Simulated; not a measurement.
Reaction (hydrogenolysis of a C–F bond): `FC1(F)CCC1` + H₂ → `FC1CCC1` + H–F

Calculated with an electronic-structure code (gas phase, PBE0-D4/def2-TZVP geometries, no zero-point term in ΔE). CCSD(T)/CBS adds triple-zeta CCSD(T) − MP2 to the extrapolated MP2 energy (def2 sets, frozen cores). This one scheme is used for every species. Functionals use def2-TZVPP.

`FC1(F)CCC1`:

```xyz
12

F     0.724    2.002   -0.587
C     0.343    0.945    0.166
F     0.486    1.326    1.464
C    -1.031    0.349   -0.110
C    -0.380   -1.048    0.021
C     1.014   -0.393   -0.118
H    -1.819    0.624    0.590
H    -1.345    0.570   -1.131
H    -0.649   -1.782   -0.737
H    -0.534   -1.483    1.008
H     1.800   -0.689    0.576
H     1.391   -0.422   -1.141
```

H₂:

```xyz
2

H     0.280   -0.199    0.147
H    -0.280    0.199   -0.147
```

`FC1CCC1`:

Cartesian coordinates in Å:
```
F 0.243 -2.164 -0.538
C -0.293 -0.903 -0.417
C -0.342 -0.297 0.983
C 0.010 1.054 0.325
C 0.568 0.268 -0.881
H -1.275 -0.915 -0.900
H -1.263 -0.387 1.558
H 0.496 -0.674 1.574
H -0.883 1.622 0.061
H 0.697 1.710 0.859
H 1.623 0.027 -0.735
H 0.419 0.659 -1.888
```

H–F:

```xyz
2

F     0.005    0.218   -0.405
H    -0.005   -0.218    0.405
```

```csv
level,ΔE (eV)
LDA (SPW92),-0.40
BHLYP,-0.54
```

Task: What does CCSD(T)/CBS give? (Best estimate.)

Result: The calculation gave: -0.61 eV. The listed levels differ from it by 0.21, 0.07 eV.

Task: What do rigid-rotor, harmonic-oscillator terms from PBE0-D4/def2-TZVP frequencies (298.15 K, 1 bar) make of the CCSD(T)/CBS value? (Best estimate.)

Result: Computed: ΔZPE = +0.21 eV, ΔH = -0.42 eV, ΔS = 25 J/(mol·K), ΔG = -0.50 eV.

Largest T1 diagnostic among the species: 0.011.

At CCSD(T), def2-SVP lies +0.21 eV from the extrapolated value and def2-TZVPP +0.04 eV. From PBE to PBE0 (25 % exact exchange), in def2-TZVPP and without D4, ΔE moves by −0.06 eV. Leaving LDA and LC-ωPBE aside and taking each functional with its dispersion term where it has one, the values, not all of them listed here, spread over 0.18 eV, from PBE-QIDH to r2SCAN-D4. LDA lies +0.09 eV from PBE without D4.

CCSD(T)/CBS has its own doubt, a few kJ/mol and more with outer-core shells, so smaller differences from it don't rank the levels.

Wall-clock times of runs on species here (2 to 12 atoms): CCSD(T)/def2-SVP single point (4 runs), 0.1 to 8.5 s each; PBE0-D4/def2-TZVPP single point (4 runs), 0.05 to 2.7 s each; r2SCAN-D4/def2-TZVPP single point (4 runs), 0.2 to 4.5 s each; PBE0-D4/def2-TZVP relaxation (4 runs), 0.15 to 17 s each; CCSD(T)/def2-TZVPP single point (4 runs), 0.1 s to 4.5 min each; PBE0-D4/def2-TZVP vibrational analysis (4 runs), 0.15 s to 2.9 min each. They ran on 2 to 4 threads (processor not recorded). The program was a development build.
